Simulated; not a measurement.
System: C3H6NO, net charge 0, doublet state. It need not be the lowest isomer of its formula. 
Coordinates optimised at B3LYP-D3(BJ)/def2-TZVP:
```
N
C 1 1.3334
O 2 1.1974 1 130.60
C 1 1.4502 2 120.92 3 180.00
H 4 1.0872 1 108.96 2 0.00
H 4 1.0935 5 109.12 1 120.87
H 4 1.0935 5 109.12 6 118.27
C 1 1.4614 2 121.55 3 0.00
H 8 1.0865 1 108.76 2 0.00
H 8 1.0928 9 109.43 1 120.51
H 8 1.0928 9 109.43 10 118.98
```
Charge 0, spin multiplicity 2.


Property: enthalpy of formation at 298 K (from the atomisation energy, B3LYP-D3(BJ)/def2-TZVP harmonic zero-point and thermal terms from the program, and the atoms' enthalpies of formation in the G2/97 table; no spin-orbit terms, and no core term in the frozen-core levels), in eV. Cores are frozen in the correlated levels unless marked. Open shells are spin-unrestricted. No spin-orbit coupling. Non-relativistic. The coupled-cluster limit lacks core correlation, which all-electron functionals hold. CBS marks a two-point X^-3 extrapolation of the correlation energy; Hartree-Fock from the larger set. [CCSD(T)-MP2]/basis is that difference in the basis named.

```csv
level,program,enthalpy of formation at 298 K (eV)
SVWN5/def2-TZVPD,unnamed code,-7.82
revPBE/def2-TZVPD,unnamed code,0.02
B3LYP/def2-TZVPD,unnamed code,-0.15
PBE0-D3(BJ)/def2-TZVPD,unnamed code + dftd3,-0.67
HSE06/def2-TZVPD,unnamed code,-0.56
CAM-B3LYP-D4/def2-TZVPD,unnamed code + dftd4,-0.61
LC-wPBE-D3(BJ)/def2-TZVPD,unnamed code + dftd3,-0.55
```

### Question
What does RI-MP2/CBS(cc-pVTZ,cc-pVQZ)+[CCSD(T)-MP2]/cc-pVTZ give?

### Answer
-0.08 eV, so LC-wPBE-D3(BJ)/def2-TZVPD differs from it by -0.47 eV.
